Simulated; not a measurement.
This script for the interaction energy of a dimer with the counterpoise correction of CH2S2, SMILES S=CS with the Python package of the program (0.2.0) holds a mistake.

Script `run_dimer.py`:
```python
"""Interaction energy of two CH2S2 molecules, with the counterpoise correction."""

import logging
import sys

import dft as az

logging.basicConfig(stream=sys.stdout, format="[%(levelname)s] %(message)s")
logger = logging.getLogger("run")
logger.setLevel(logging.INFO)

BASIS = "cc-pVDZ"
XC = "pbe"
VDW = "d4"
MESH = (2, 2, 2)

FIRST = [
    ("S", (-1.4126, 0.4319, 0.8102)),
    ("C", (-0.3799, -0.4357, -0.0885)),
    ("S", (1.2203, 0.1289, -0.4318)),
    ("H", (-0.5582, -1.4102, -0.5067)),
    ("H", (1.1303, 1.2851, 0.2169)),
]
SECOND = [
    ("S", (4.6854, -0.2587, -3.6174)),
    ("C", (3.3012, -0.7136, -2.9075)),
    ("S", (2.4431, -2.1288, -3.4154)),
    ("H", (2.8223, -0.2337, -2.0728)),
    ("H", (3.271, -2.4822, -4.3928)),
]

def energy(atoms, ghosts=()):
    molecule = az.Crystal.molecule()
    for symbol, xyz in atoms:
        molecule = molecule.atom(symbol, xyz)
    calc = (
        molecule.calculation()
        .basis(gaussian=BASIS)
        .functional(XC, dispersion=VDW)
        .kpoints(*MESH)
    )
    deck = calc.input()
    if ghosts:
        deck = deck.set(az.key.basis.gaussian.ghost_atoms, [{"symbol": s, "position_ang": list(xyz)} for s, xyz in ghosts])
    return az.Session.from_dict(deck).plan().execute().report["free_energy_ev"]

# ghost atoms carry the functions of the partner
both = energy(FIRST + SECOND)
alone = energy(FIRST) + energy(SECOND)
ghosted = energy(FIRST, SECOND) + energy(SECOND, FIRST)
logger.info(f"dimer {both:.6f} eV")
logger.info(f"interaction, uncorrected   {23.060548 * (both - alone):8.3f} kcal/mol")
logger.info(f"interaction, counterpoise  {23.060548 * (both - ghosted):8.3f} kcal/mol")
logger.info(f"basis-set superposition    {23.060548 * (alone - ghosted):8.3f} kcal/mol")
```

```console
$ python run_dimer.py
Traceback (most recent call last):
  File "run_dimer.py", line 48, in <module>
    both = energy(FIRST + SECOND)
  File "run_dimer.py", line 45, in energy
    return az.Session.from_dict(deck).plan().execute().report["free_energy_ev"]
           ~~~~~~~~~~~~~~~~~~~~^^^^^^
dft.RefusalError: invalid value for `basis.gaussian`: such a run doesn't read kpoints; remove what it names
$ echo $?
1
```

What is wrong, and how is it mended?

The fault: a molecule in a Gaussian basis takes no k-points. The change:

Script `run_dimer.py`:
```python
"""Interaction energy of two CH2S2 molecules, with the counterpoise correction."""

import logging
import sys

import dft as az

logging.basicConfig(stream=sys.stdout, format="[%(levelname)s] %(message)s")
logger = logging.getLogger("run")
logger.setLevel(logging.INFO)

BASIS = "cc-pVDZ"
XC = "pbe"
VDW = "d4"

FIRST = [
    ("S", (-1.4126, 0.4319, 0.8102)),
    ("C", (-0.3799, -0.4357, -0.0885)),
    ("S", (1.2203, 0.1289, -0.4318)),
    ("H", (-0.5582, -1.4102, -0.5067)),
    ("H", (1.1303, 1.2851, 0.2169)),
]
SECOND = [
    ("S", (4.6854, -0.2587, -3.6174)),
    ("C", (3.3012, -0.7136, -2.9075)),
    ("S", (2.4431, -2.1288, -3.4154)),
    ("H", (2.8223, -0.2337, -2.0728)),
    ("H", (3.271, -2.4822, -4.3928)),
]

def energy(atoms, ghosts=()):
    molecule = az.Crystal.molecule()
    for symbol, xyz in atoms:
        molecule = molecule.atom(symbol, xyz)
    calc = (
        molecule.calculation()
        .basis(gaussian=BASIS)
        .functional(XC, dispersion=VDW)
    )
    deck = calc.input()
    if ghosts:
        deck = deck.set(az.key.basis.gaussian.ghost_atoms, [{"symbol": s, "position_ang": list(xyz)} for s, xyz in ghosts])
    return az.Session.from_dict(deck).plan().execute().report["free_energy_ev"]

# ghost atoms carry the functions of the partner
both = energy(FIRST + SECOND)
alone = energy(FIRST) + energy(SECOND)
ghosted = energy(FIRST, SECOND) + energy(SECOND, FIRST)
logger.info(f"dimer {both:.6f} eV")
logger.info(f"interaction, uncorrected   {23.060548 * (both - alone):8.3f} kcal/mol")
logger.info(f"interaction, counterpoise  {23.060548 * (both - ghosted):8.3f} kcal/mol")
logger.info(f"basis-set superposition    {23.060548 * (alone - ghosted):8.3f} kcal/mol")
```

After the fix:

```console
$ python run_dimer.py
[INFO] dimer -45458.588302 eV
[INFO] interaction, uncorrected      0.258 kcal/mol
[INFO] interaction, counterpoise     0.805 kcal/mol
[INFO] basis-set superposition       0.547 kcal/mol
```

Notes:
- Total energies depend on the basis set; only differences at equal settings carry meaning.
- The dimer is a generated trial pose of unrelaxed monomers, not a minimum, so the figure is no binding energy, and the basis set is small.
- It ran for 9.8 s on 1 thread of Arm Neoverse V2 (shared host), peak memory 0.24 GiB.
